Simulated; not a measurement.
Chalcopyrite CdSnP₂ was calculated with rVV10 (PAW).

Numerical settings: plane-wave cutoff 520 eV, 8×8×8 k mesh, Fermi–Dirac smearing 0.01 eV, scalar-relativistic PAW data made under PBE.

Results at a series of volumes:

```json
[
 {"V (Å³/atom)": "25.420", "E − E_lowest (meV/atom)": "8.14", "P (GPa)": "2.554"},
 {"V (Å³/atom)": "25.950", "E − E_lowest (meV/atom)": "1.96", "P (GPa)": "1.207"},
 {"V (Å³/atom)": "26.479", "E − E_lowest (meV/atom)": "0.00", "P (GPa)": "0.005"},
 {"V (Å³/atom)": "27.009", "E − E_lowest (meV/atom)": "1.77", "P (GPa)": "-1.057"},
 {"V (Å³/atom)": "27.538", "E − E_lowest (meV/atom)": "6.87", "P (GPa)": "-2.012"}
]
```

**Question.** Estimate the bulk modulus from the pressures at 25.950 and 27.009 Å³/atom, and compare it with a fit to all energies.

**Answer.** B = −V dP/dV. Between V = 25.950 and 27.009 Å³/atom, dP/dV = (-1.057 − (1.207))/(27.009 − 25.950) = -2.14 GPa per Å³/atom; at the midpoint 26.480 Å³/atom this gives B ≈ 56.6 GPa. The third-order Birch–Murnaghan fit gives V0 = 26.483 Å³/atom, B0 = 56.5 GPa, B′ = 4.9, which lies within 1 % of that estimate.

Shape and atoms are relaxed at each volume.

Note: the relaxation could not lower the start's symmetry, so the cell can be a saddle point above a distorted one.

Spin–orbit coupling is not included.

The computed numbers hold no vibrational or temperature effects.
